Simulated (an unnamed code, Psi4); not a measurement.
System: methoxyboronic acid, CH₅BO₃, charge 0, multiplicity 1. SMILES: COB(O)O
Geometry: optimised at B3LYP-D3(BJ)/def2-TZVP (unnamed code).

B3LYP/6-31G* beside other levels, property by property. Conventions: non-relativistic; each state is the SCF solution reached for its charge and spin; spin-orbit terms left out; frozen cores in correlated levels; atomisation electronic, to ground-state atoms; dispersion terms only where a functional's name holds one; open shells spin-unrestricted; 6-31G* and kin with 6d, 5d where marked. CBS marks a two-point X^-3 extrapolation of the correlation energy; Hartree-Fock from the larger set. [CCSD(T)-MP2]/basis is that difference in the basis named. Ab initio and DFT rows: single points at B3LYP-D3(BJ) geometries (unnamed code), with unscaled harmonic terms from B3LYP/6-31G* (unnamed code) at its own minima, enthalpies of formation by atomisation with measured atoms. Levels can end on unlike triplets.

Coupled cluster (unnamed code) is a level with limits of its own, used here on species with T1 under 0.025 (0.045 for open shells) and stable references: (a) RI-MP2/CBS(aug-cc-pVTZ,aug-cc-pVQZ)+[CCSD(T)-MP2]/aug-cc-pVTZ; (b) CCSD(T)/CBS(aug-cc-pVTZ,aug-cc-pVQZ); (c) CCSD(T)/CBS(cc-pVTZ,cc-pVQZ).

```
property                                                                     B3LYP/6-31G* (unnamed code)  HF/6-31G* (unnamed code)  B3LYP/STO-3G (unnamed code)  wB97X-D/6-31G* (Psi4)             to compare with
---------------------------------------------------------------------------  ---------------------  ------------------  ---------------------  ---------------------  --------------------------
enthalpy of formation at 298 K (kcal/mol)                                                   -215.3                58.9                 -315.0                 -220.0  -229.7 coupled cluster (b)
vertical ionisation energy to the doublet (eV)                                               10.50               10.04                   7.63                  10.72   11.34 coupled cluster (a)
C-H bond dissociation enthalpy at 298 K, to [CH2]OB(O)O + H atom (kcal/mol)                  100.9                80.2                  123.7                  102.2   102.1 coupled cluster (c)
atomisation energy (kcal/mol)                                                               1000.8               726.6                 1100.5                 1005.4  1015.1 coupled cluster (b)
vertical triplet-singlet gap, E(triplet) - E(singlet) (eV)                                    8.55                8.62                   8.47                   9.16    7.82 coupled cluster (a)
B-O bond dissociation enthalpy at 298 K, to O[B]O + C[O] (CH3O) (kcal/mol)                   133.5               110.2                  145.9                  138.8   141.1 coupled cluster (a)
```

As the rows show:
- enthalpy of formation at 298 K: B3LYP/6-31G* lies 14.4 kcal/mol above coupled cluster.
- vertical ionisation energy to the doublet: B3LYP/6-31G* lies 0.84 eV below coupled cluster.
- C-H bond dissociation enthalpy at 298 K, to [CH2]OB(O)O + H atom: B3LYP/6-31G* lies 1.2 kcal/mol below coupled cluster.
- atomisation energy: B3LYP/6-31G* lies 14.3 kcal/mol below coupled cluster.
- vertical triplet-singlet gap, E(triplet) - E(singlet): B3LYP/6-31G* lies 0.73 eV above coupled cluster.
- B-O bond dissociation enthalpy at 298 K, to O[B]O + C[O] (CH3O): B3LYP/6-31G* lies 7.6 kcal/mol below coupled cluster.

The properties are those with a value to compare with, at most eight drawn at random. No case is left out for the size of its miss. Left out are saddle points of the reference geometry, anions that the best level run finds unbound, excited spin states, species near biochemistry, 298 K rows of species without real B3LYP wavenumbers, cases with under five habitual levels, runs that failed or that the program found above a lower state of the same kind, table entries that another table contradicts, and a share of species set aside by lot.
